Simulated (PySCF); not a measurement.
PySCF job for chlorine (Cl2), SMILES ClCl, B3LYP/def2-TZVPD. The structure is a stationary point at B3LYP-D3(BJ)/def2-TZVPD.

```python
import numpy as np
from pyscf import gto, scf, dft, lo
from pyscf.data import radii
from pyscf.prop.polarizability import rks as pol

mol = gto.M(
    atom='''
    Cl    0.00000000    0.00000000   -1.00537998
    Cl    0.00000000    0.00000000    1.00537998
    ''',
    basis='def2-TZVPD',
    charge=0,
    spin=0,
    symmetry=True,
    symmetry_subgroup='D2h',
    max_memory=1600,
    verbose=4,
)
mf = dft.RKS(mol, xc='b3lyp').density_fit(auxbasis='def2-universal-jkfit')
mf.grids.level = 3
mf.conv_tol = 1e-10
mf.max_cycle = 100
mf.kernel()
mf.analyze()

# [left out here: the lines that compute and print the populations, bond orders and multipoles]
```

Log of the run:

```
PySCF version 2.14.0

[INPUT] verbose = 4
[INPUT] num. atoms = 2
[INPUT] num. electrons = 34
[INPUT] charge = 0
[INPUT] spin (= nelec alpha-beta = 2S) = 0
[INPUT] symmetry True subgroup D2h
[INPUT] Mole.unit = angstrom
[INPUT] Symbol           X                Y                Z      unit          X                Y                Z       unit  Magmom
[INPUT]  1 Cl     0.000000000000   0.000000000000  -1.005379980000 AA    0.000000000000   0.000000000000  -1.899892813321 Bohr   0.0
[INPUT]  2 Cl     0.000000000000   0.000000000000   1.005379980000 AA    0.000000000000   0.000000000000   1.899892813321 Bohr   0.0

nuclear repulsion = 76.056922257334
point group symmetry = Dooh, use subgroup D2h
symmetry origin: [0. 0. 0.]
symmetry axis x: [1. 0. 0.]
symmetry axis y: [0. 1. 0.]
symmetry axis z: [0. 0. 1.]
num. orbitals of irrep Ag = 20
num. orbitals of irrep B1g = 4
num. orbitals of irrep B2g = 11
num. orbitals of irrep B3g = 11
num. orbitals of irrep Au = 4
num. orbitals of irrep B1u = 20
num. orbitals of irrep B2u = 11
num. orbitals of irrep B3u = 11
number of shells = 32
number of NR pGTOs = 144
number of NR cGTOs = 92
basis = def2-TZVPD
ecp = {}


[settings echo left out]
init E= -920.53938443594
HOMO (B2g) = -0.313931463196496  LUMO (B1u) = -0.168163719399313  gap/eV = 3.96654
cycle= 1 E= -920.420087405177  delta_E= 0.119  |g|= 0.154  |ddm|= 1.19
HOMO (B3g) = -0.312850441065516  LUMO (B1u) = -0.137054026001071  gap/eV = 4.78366
cycle= 2 E= -920.422312322473  delta_E= -0.00222  |g|= 0.0853  |ddm|= 0.128
HOMO (B3g) = -0.310126598270452  LUMO (B1u) = -0.131009129290515  gap/eV = 4.87403
cycle= 3 E= -920.423610566191  delta_E= -0.0013  |g|= 0.0343  |ddm|= 0.0697
HOMO (B2g) = -0.313596655694386  LUMO (B1u) = -0.133810508318234  gap/eV = 4.89223
cycle= 4 E= -920.423897040561  delta_E= -0.000286  |g|= 0.00229  |ddm|= 0.0227
HOMO (B3g) = -0.3130684035409  LUMO (B1u) = -0.133243428338176  gap/eV = 4.89329
cycle= 5 E= -920.423898038069  delta_E= -9.98e-07  |g|= 0.000534  |ddm|= 0.00281
HOMO (B3g) = -0.313141066513758  LUMO (B1u) = -0.133295060741855  gap/eV = 4.89386
cycle= 6 E= -920.423898073537  delta_E= -3.55e-08  |g|= 3.66e-05  |ddm|= 0.000377
HOMO (B3g) = -0.313149669408572  LUMO (B1u) = -0.133305832808514  gap/eV = 4.89380
cycle= 7 E= -920.423898073912  delta_E= -3.75e-10  |g|= 1.42e-06  |ddm|= 4.36e-05
HOMO (B3g) = -0.313149438587656  LUMO (B1u) = -0.133305491396172  gap/eV = 4.89380
cycle= 8 E= -920.423898073914  delta_E= -1.14e-12  |g|= 1.79e-07  |ddm|= 1.49e-06
HOMO (B3g) = -0.313149474447766  LUMO (B1u) = -0.133305528981012  gap/eV = 4.89380
Extra cycle  E= -920.423898073912  delta_E= 1.82e-12  |g|= 2.15e-07  |ddm|= 2.63e-07
converged SCF energy = -920.423898073912
**** SCF Summaries ****
Total Energy =                        -920.423898073911687
Nuclear Repulsion Energy =              76.056922257333994
One-electron Energy =                -1421.758655034410594
Two-electron Energy =                  425.277834703164899
Two-electron Coulomb Energy =          481.777642072844060
DFT Exchange-Correlation Energy =      -56.499807369679154
HOMO-LUMO gap [eV] =                     4.893803023455665
Wave-function symmetry = Ag
occupancy for each irrep:     Ag  B1g  B2g  B3g   Au  B1u  B2u  B3u
                               5    0    2    2    0    4    2    2
**** MO energy ****
MO #1 (B1u #1), energy= -101.583427789333 occ= 2
MO #2 (Ag #1), energy= -101.583419638416 occ= 2
MO #3 (Ag #2), energy= -9.51227430612252 occ= 2
MO #4 (B1u #2), energy= -9.51224555305672 occ= 2
MO #5 (Ag #3), energy= -7.27742527917283 occ= 2
MO #6 (B1u #3), energy= -7.27729600106923 occ= 2
MO #7 (B2g #1), energy= -7.26356812419401 occ= 2
MO #8 (B3g #1), energy= -7.26356812419402 occ= 2
MO #9 (B2u #1), energy= -7.26356682946759 occ= 2
MO #10 (B3u #1), energy= -7.26356682946758 occ= 2
MO #11 (Ag #4), energy= -0.935847954589715 occ= 2
MO #12 (B1u #4), energy= -0.775528508622724 occ= 2
MO #13 (Ag #5), energy= -0.476654937990364 occ= 2
MO #14 (B2u #2), energy= -0.412637665951168 occ= 2
MO #15 (B3u #2), energy= -0.412637665951168 occ= 2
MO #16 (B2g #2), energy= -0.313149474447767 occ= 2
MO #17 (B3g #2), energy= -0.313149474447766 occ= 2
MO #18 (B1u #5), energy= -0.133305528981012 occ= 0
MO #19 (B1u #6), energy= 0.0317961127132236 occ= 0
MO #20 (Ag #6), energy= 0.0327689869618446 occ= 0
MO #21 (B2u #3), energy= 0.0452210229952659 occ= 0
MO #22 (B3u #3), energy= 0.0452210229952659 occ= 0
MO #23 (Ag #7), energy= 0.0573834041727075 occ= 0
MO #24 (B2g #3), energy= 0.0748420002972665 occ= 0
MO #25 (B3g #3), energy= 0.0748420002972576 occ= 0
MO #26 (Ag #8), energy= 0.129573587991398 occ= 0
MO #27 (B1g #1), energy= 0.129573657470313 occ= 0
MO #28 (B2u #4), energy= 0.161767478971868 occ= 0
MO #29 (B3u #4), energy= 0.161767478971868 occ= 0
MO #30 (B1u #7), energy= 0.1852181294853 occ= 0
MO #31 (Au #1), energy= 0.229854598558171 occ= 0
MO #32 (B1u #8), energy= 0.229855035635886 occ= 0
MO #33 (Ag #9), energy= 0.23386148624034 occ= 0
MO #34 (B1u #9), energy= 0.257972000731456 occ= 0
MO #35 (B2g #4), energy= 0.290024705960363 occ= 0
MO #36 (B3g #4), energy= 0.290024705960352 occ= 0
MO #37 (B2u #5), energy= 0.431670544475773 occ= 0
MO #38 (B3u #5), energy= 0.43167054447578 occ= 0
MO #39 (Ag #10), energy= 0.477019301167466 occ= 0
MO #40 (B2u #6), energy= 0.48673544229937 occ= 0
MO #41 (B3u #6), energy= 0.48673544229937 occ= 0
MO #42 (Ag #11), energy= 0.538938981108775 occ= 0
MO #43 (B1g #2), energy= 0.538939098924069 occ= 0
MO #44 (B2g #5), energy= 0.582364443182575 occ= 0
MO #45 (B3g #5), energy= 0.582364443182563 occ= 0
MO #46 (Au #2), energy= 0.590265512189573 occ= 0
MO #47 (B1u #10), energy= 0.590265696226115 occ= 0
MO #48 (Ag #12), energy= 0.598137613452664 occ= 0
MO #49 (B2g #6), energy= 0.663467667498143 occ= 0
MO #50 (B3g #6), energy= 0.663467667498137 occ= 0
MO #51 (B1u #11), energy= 0.664496825109371 occ= 0
MO #52 (B1u #12), energy= 0.737533921071805 occ= 0
MO #53 (Ag #13), energy= 0.831462267518415 occ= 0
MO #54 (B1u #13), energy= 1.26975324133366 occ= 0
MO #55 (B2u #7), energy= 1.76533526703422 occ= 0
MO #56 (B3u #7), energy= 1.76533526703422 occ= 0
MO #57 (Ag #14), energy= 1.79067222798678 occ= 0
MO #58 (B1g #3), energy= 1.79067294512747 occ= 0
MO #59 (Ag #15), energy= 1.84855787044393 occ= 0
MO #60 (B1u #14), energy= 1.89013092787247 occ= 0
MO #61 (Au #3), energy= 1.89013124915003 occ= 0
MO #62 (B2g #7), energy= 1.89253761390806 occ= 0
MO #63 (B3g #7), energy= 1.89253761390806 occ= 0
MO #64 (B1u #15), energy= 1.90861789745461 occ= 0
MO #65 (B2u #8), energy= 1.91186713339953 occ= 0
MO #66 (B3u #8), energy= 1.91186713339952 occ= 0
MO #67 (B1g #4), energy= 1.9367263384981 occ= 0
MO #68 (Ag #16), energy= 1.93672722589228 occ= 0
MO #69 (B2u #9), energy= 2.03128270818961 occ= 0
MO #70 (B3u #9), energy= 2.03128270818961 occ= 0
MO #71 (B2g #8), energy= 2.06947118295407 occ= 0
MO #72 (B3g #8), energy= 2.06947118295408 occ= 0
MO #73 (Au #4), energy= 2.19838724957599 occ= 0
MO #74 (B1u #16), energy= 2.19838766649454 occ= 0
MO #75 (B2u #10), energy= 2.23107449080144 occ= 0
MO #76 (B3u #10), energy= 2.23107449080145 occ= 0
MO #77 (Ag #17), energy= 2.2852861445657 occ= 0
MO #78 (Ag #18), energy= 2.29580691750124 occ= 0
MO #79 (B2g #9), energy= 2.31154863490947 occ= 0
MO #80 (B3g #9), energy= 2.31154863490946 occ= 0
MO #81 (B1u #17), energy= 2.36960544098445 occ= 0
MO #82 (B2g #10), energy= 2.71910878217177 occ= 0
MO #83 (B3g #10), energy= 2.71910878217177 occ= 0
MO #84 (B1u #18), energy= 3.75453340053569 occ= 0
MO #85 (B2u #11), energy= 10.6492454160302 occ= 0
MO #86 (B3u #11), energy= 10.6492454160302 occ= 0
MO #87 (B2g #11), energy= 10.7695391126122 occ= 0
MO #88 (B3g #11), energy= 10.7695391126121 occ= 0
MO #89 (Ag #19), energy= 10.8025781735346 occ= 0
MO #90 (B1u #19), energy= 11.1940430268863 occ= 0
MO #91 (Ag #20), energy= 24.580600121201 occ= 0
MO #92 (B1u #20), energy= 25.2394792052343 occ= 0
 ** Mulliken pop on meta-lowdin orthogonal AOs  **
 ** Mulliken pop  **
pop of  0 Cl 1s           1.99999
pop of  0 Cl 2s           1.99969
pop of  0 Cl 3s           1.93130
pop of  0 Cl 4s           0.00390
pop of  0 Cl 5s           0.00071
pop of  0 Cl 6s           0.00015
pop of  0 Cl 2px          1.99993
pop of  0 Cl 2py          1.99993
pop of  0 Cl 2pz          1.99987
pop of  0 Cl 3px          1.99065
pop of  0 Cl 3py          1.99065
pop of  0 Cl 3pz          1.04339
pop of  0 Cl 4px          0.00154
pop of  0 Cl 4py          0.00154
pop of  0 Cl 4pz          0.00724
pop of  0 Cl 5px          0.00014
pop of  0 Cl 5py          0.00014
pop of  0 Cl 5pz          0.00006
pop of  0 Cl 6px          0.00027
pop of  0 Cl 6py          0.00027
pop of  0 Cl 6pz          0.00016
pop of  0 Cl 7px          0.00003
pop of  0 Cl 7py          0.00003
pop of  0 Cl 7pz          0.00016
pop of  0 Cl 3dxy         0.00000
pop of  0 Cl 3dyz         0.00669
pop of  0 Cl 3dz^2        0.01217
pop of  0 Cl 3dxz         0.00669
pop of  0 Cl 3dx2-y2      0.00000
pop of  0 Cl 4dxy         0.00000
pop of  0 Cl 4dyz         0.00002
pop of  0 Cl 4dz^2        0.00007
pop of  0 Cl 4dxz         0.00002
pop of  0 Cl 4dx2-y2      0.00000
pop of  0 Cl 5dxy         0.00000
pop of  0 Cl 5dyz         0.00020
pop of  0 Cl 5dz^2        0.00005
pop of  0 Cl 5dxz         0.00020
pop of  0 Cl 5dx2-y2      0.00000
pop of  0 Cl 4f-3         0.00000
pop of  0 Cl 4f-2         0.00000
pop of  0 Cl 4f-1         0.00053
pop of  0 Cl 4f+0         0.00111
pop of  0 Cl 4f+1         0.00053
pop of  0 Cl 4f+2         0.00000
pop of  0 Cl 4f+3         0.00000
pop of  1 Cl 1s           1.99999
pop of  1 Cl 2s           1.99969
pop of  1 Cl 3s           1.93130
pop of  1 Cl 4s           0.00390
pop of  1 Cl 5s           0.00071
pop of  1 Cl 6s           0.00015
pop of  1 Cl 2px          1.99993
pop of  1 Cl 2py          1.99993
pop of  1 Cl 2pz          1.99987
pop of  1 Cl 3px          1.99065
pop of  1 Cl 3py          1.99065
pop of  1 Cl 3pz          1.04339
pop of  1 Cl 4px          0.00154
pop of  1 Cl 4py          0.00154
pop of  1 Cl 4pz          0.00724
pop of  1 Cl 5px          0.00014
pop of  1 Cl 5py          0.00014
pop of  1 Cl 5pz          0.00006
pop of  1 Cl 6px          0.00027
pop of  1 Cl 6py          0.00027
pop of  1 Cl 6pz          0.00016
pop of  1 Cl 7px          0.00003
pop of  1 Cl 7py          0.00003
pop of  1 Cl 7pz          0.00016
pop of  1 Cl 3dxy         0.00000
pop of  1 Cl 3dyz         0.00669
pop of  1 Cl 3dz^2        0.01217
pop of  1 Cl 3dxz         0.00669
pop of  1 Cl 3dx2-y2      0.00000
pop of  1 Cl 4dxy         0.00000
pop of  1 Cl 4dyz         0.00002
pop of  1 Cl 4dz^2        0.00007
pop of  1 Cl 4dxz         0.00002
pop of  1 Cl 4dx2-y2      0.00000
pop of  1 Cl 5dxy         0.00000
pop of  1 Cl 5dyz         0.00020
pop of  1 Cl 5dz^2        0.00005
pop of  1 Cl 5dxz         0.00020
pop of  1 Cl 5dx2-y2      0.00000
pop of  1 Cl 4f-3         0.00000
pop of  1 Cl 4f-2         0.00000
pop of  1 Cl 4f-1         0.00053
pop of  1 Cl 4f+0         0.00111
pop of  1 Cl 4f+1         0.00053
pop of  1 Cl 4f+2         0.00000
pop of  1 Cl 4f+3         0.00000
 [note: PySCF takes these on meta-Lowdin orbitals]
 ** Mulliken atomic charges  **
charge of    0Cl =     -0.00000
charge of    1Cl =      0.00000
Dipole moment(X, Y, Z, Debye):  0.00000,  0.00000,  0.00000
Mulliken charges [-0. -0.] spin [0. 0.]
lowdin charges [-0. -0.] spin [0. 0.]
meta_lowdin charges [-0.  0.] spin [0. 0.]
IAO charges [-0. -0.] spin [0. 0.]
bond order Cl1-Cl2: Mayer 1.086, Wiberg (Lowdin) 2.743
dipole / D [0. 0. 0.] traceless quadrupole (Buckingham) / D A [[-1.6063  0.      0.    ]
 [ 0.     -1.6063  0.    ]
 [ 0.      0.      3.2126]]
ESP charges [ 0. -0.]
Isotropic polarizability 31.5412097707
Polarizability anisotropy 17.3358158919
```

The run converged.
